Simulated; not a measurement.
One composition, many first guesses: Formaldehyde, drawn as C=O. Multiplicity 1 throughout.

Atoms are numbered as in this geometry, which each start damages in one way:

```xyz
4

C      0.0004    -0.0013    -0.0004
O      1.1676    -0.2456     0.0056
H     -0.7765    -0.7834    -0.0107
H     -0.3915     1.0303     0.0055
```
Charge 0, spin multiplicity 1.

Level of theory: frozen-core CCSD(T)/def2-TZVP, restricted.

|  | start | first stationary point | final structure | point group | ΔE (kcal/mol) |
|---|---|---|---|---|---|
| A | positions of C1 and O2 exchanged | minimum | lost C–H, C–H; formed O–H, O–H (bonds: 1 C–O, 2 H–O) | C2v | 162.1 |
| B | all coordinates scaled by 1.25 | minimum | same bonds | C2v | 0.0 |
| C | bond C1-H3 stretched by 0.9 A | minimum | same bonds | C2v | 0.0 |
| D | every atom displaced at random, sigma 0.10 A | minimum | same bonds | C2v | 0.0 |
| E | bond C1-O2 stretched by 0.5 A | minimum | same bonds | C2v | 0.0 |

ΔE is the electronic energy of the final structure above the lowest one found. Bonds are judged by distance (1.2 times the sum of covalent radii, 1.32 for bridging hydrogen, 1.5 where pieces are held stiffly; atoms across a flat four-ring of two O, N, S or halogen bridges, and doubly bridged s-block atoms, are not joined). A few starts can't show that the lowest structure is among them.
A: The log notes that the restricted HF determinant, a minimum among restricted ones, is lowered by spin polarisation, as is common in HF with low-lying triplets, stretched bonds or diradicals.
